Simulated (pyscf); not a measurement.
Thermochemistry of product channels of HO–Hf(Cl)(Cl)–Cl + H atom (H•) on the doublet surface, in kcal/mol, from ωB97M-D3(BJ)/def2-TZVP energies (ideal gas, 1 atm, RRHO with modes under 100 cm⁻¹ raised to 100, one conformer, R ln 2 for chiral ones without a mode under 150 cm⁻¹). Single points on ωB97X-D3(BJ)/def2-SVP structures (PySCF, gas phase).

```csv
products,ΔE,ΔH(298 K),ΔG(298 K),ΔG(900 K)
[O–Hf(Cl)(Cl)–Cl]• + hydrogen (H₂),+23.9,+23.4,+21.8,(withheld)
hydroxyl (OH•) + Cl–HfH(Cl)–Cl,+54.6,+55.4,+53.1,+49.9
water (H₂O) + [Cl–Hf(Cl)–Cl]•,+9.9,+14.7,+12.1,+8.7
[HO–Hf(Cl)–Cl]• + hydrogen chloride (HCl),+14.0,+17.0,+13.9,+8.9
[O–HfH(Cl)–Cl]• + hydrogen chloride (HCl),(withheld),+66.8,+63.5,+58.3
```

Task: Complete the blanks.

Result: 
- [O–Hf(Cl)(Cl)–Cl]• + hydrogen (H₂), ΔG(900 K): +19.0
- [O–HfH(Cl)–Cl]• + hydrogen chloride (HCl), ΔE: +66.7

These are energies of the channels, which say nothing of barriers. Left out: orbital degeneracy and the spin-orbit lowering of OH. Open-shell species with a d-block atom are single-reference here; other states, and whether the spin sits on metal or ligand, were not checked. Elements past Kr carry the def2 core potentials, without spin-orbit coupling.
